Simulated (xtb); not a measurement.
xtb input (GFN2-xTB):

```bash
xtb mol.xyz --gfn 2 --sp --chrg 1 --uhf 0
```
mol.xyz:
```
7

C     -0.03415619     1.19399997    -0.12080902
S     -0.02347166    -0.61225806     0.14914978
H      1.25486952    -0.89535581    -0.19243828
H     -1.07686297     1.49906130    -0.05446919
H      0.53441517     1.62178100     0.70286010
H      0.40044527     1.43812083    -1.08501611
H     -0.53238339    -1.03147827    -1.03247883
```

End of the output:

```
         :::::::::::::::::::::::::::::::::::::::::::::::::::::
         ::                     SUMMARY                     ::
         :::::::::::::::::::::::::::::::::::::::::::::::::::::
         :: total energy              -7.450620266020 Eh    ::
         :: gradient norm              0.011018959155 Eh/a0 ::
         :: HOMO-LUMO gap              6.541864265779 eV    ::
         ::.................................................::
         :: SCC energy                -7.525120783185 Eh    ::
         :: -> isotropic ES            0.119146396377 Eh    ::
         :: -> anisotropic ES         -0.004297710414 Eh    ::
         :: -> anisotropic XC          0.005210716181 Eh    ::
         :: -> dispersion             -0.001720552775 Eh    ::
         :: repulsion energy           0.074500517165 Eh    ::
         :: add. restraining           0.000000000000 Eh    ::
         :: total charge               1.000000000000 e     ::
         :::::::::::::::::::::::::::::::::::::::::::::::::::::

           -------------------------------------------------
          |                Property Printout                |
           -------------------------------------------------

    * Orbital Energies and Occupations

         #    Occupation            Energy/Eh            Energy/eV
      -------------------------------------------------------------
         1        2.0000           -0.9923998             -27.0046
         2        2.0000           -0.8246170             -22.4390
         3        2.0000           -0.7605594             -20.6959
         4        2.0000           -0.7514055             -20.4468
         5        2.0000           -0.7144527             -19.4412
         6        2.0000           -0.6945896             -18.9007
         7        2.0000           -0.6855201             -18.6540 (HOMO)
         8                         -0.4451110             -12.1121 (LUMO)
         9                         -0.4380054             -11.9187
        10                         -0.2979968              -8.1089
        11                         -0.2743171              -7.4645
        12                         -0.2558968              -6.9633
        13                         -0.1924968              -5.2381
        14                         -0.0603731              -1.6428
        15                          0.0077474               0.2108
        16                          0.0259947               0.7074
        17                          0.2122556               5.7758
Note: The following floating-point exceptions are signalling: IEEE_DENORMAL
normal termination of xtb
        18                          0.3346440               9.1061
      -------------------------------------------------------------
                  HL-Gap            0.2404091 Eh            6.5419 eV
             Fermi-level           -0.5653155 Eh          -15.3830 eV

     #   Z          covCN         q      C6AA      α(0)
     1   6 C        3.743    -0.130    23.069     6.852
     2  16 S        2.812     0.274   130.370    19.217
     3   1 H        0.921     0.219     1.009     1.571
     4   1 H        0.925     0.142     1.450     1.883
     5   1 H        0.925     0.142     1.450     1.883
     6   1 H        0.925     0.135     1.498     1.914
     7   1 H        0.921     0.219     1.009     1.571

 Mol. C6AA /au·bohr⁶  :        475.980640
 Mol. C8AA /au·bohr⁸  :      15650.909127
 Mol. α(0) /au        :         34.890543

Wiberg/Mayer (AO) data.
largest (>0.10) Wiberg bond orders for each atom

 ---------------------------------------------------------------------------
     #   Z sym  total        # sym  WBO       # sym  WBO       # sym  WBO
 ---------------------------------------------------------------------------
     1   6 C    3.902 --     2 S    1.003     6 H    0.966     5 H    0.959
                             4 H    0.959
     2  16 S    2.913 --     1 C    1.003     7 H    0.933     3 H    0.933
     3   1 H    0.952 --     2 S    0.933
     4   1 H    0.980 --     1 C    0.959
     5   1 H    0.980 --     1 C    0.959
     6   1 H    0.982 --     1 C    0.966
     7   1 H    0.952 --     2 S    0.933
 ---------------------------------------------------------------------------

Topologies differ in total number of bonds
Writing topology from bond orders to xtbtopo.mol

molecular dipole:
                 x           y           z       tot (Debye)
 q only:        0.252      -0.205      -0.503
   full:        0.316      -0.196      -0.641       1.883
molecular quadrupole (traceless):
                xx          xy          yy          xz          yz          zz
 q only:       -0.901      -0.774       2.649       0.368       1.091      -1.748
  q+dip:       -0.033      -0.910       1.168       0.450       1.766      -1.135
   full:       -0.223      -0.970       1.735       0.560       1.778      -1.513

           -------------------------------------------------
          | TOTAL ENERGY               -7.450620266020 Eh   |
          | GRADIENT NORM               0.011018959155 Eh/α |
          | HOMO-LUMO GAP               6.541864265779 eV   |
           -------------------------------------------------

------------------------------------------------------------------------
------------------------------------------------------------------------
 total:
 SCF:
```

It need not be the lowest isomer of its formula.
